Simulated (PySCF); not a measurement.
Method used: delta-SCF UKS SCAN, pcX-2 on the ionised atom, pcseg-1 elsewhere, spin-free X2C (PySCF). Geometries: GFN2-xTB; isolated species, one conformer each. Values against the vacuum level.

(1) Order these sites by rising C 1s binding energy.
A. C1 in `[CH2:1]=[CH:2][CH2:3][NH2:4]`
B. C3 in `[CH3:1][C:2]([CH3:3])=[NH:4]`
C. C4 in `[CH3:1]/[CH:2]=[N:3]\[CH3:4]`

(2) Rank by computed N 1s binding energy, lowest first.
A. Nitrogen in `C/C=N\C`
B. Nitrogen in `NCC=C`
C. Nitrogen in `CC(C)=N`

Answers

(1) A (290.15 eV), B (290.99 eV), C (291.31 eV).

From the lowest up, the atoms are bonded to: C (double bond) and 2 H (290.15); C and 3 H (290.99); N and 3 H (291.31).

(2) C (404.11 eV), A (404.37 eV), B (404.94 eV).

The highest is bonded to C and 2 H, the lowest to C (double bond) and H; the range is 0.83 eV.

Time and hardware: 3 timed runs behind this (inputs of 11 atoms) took 17 to 18 s of wall time each, on one thread (processor not recorded).
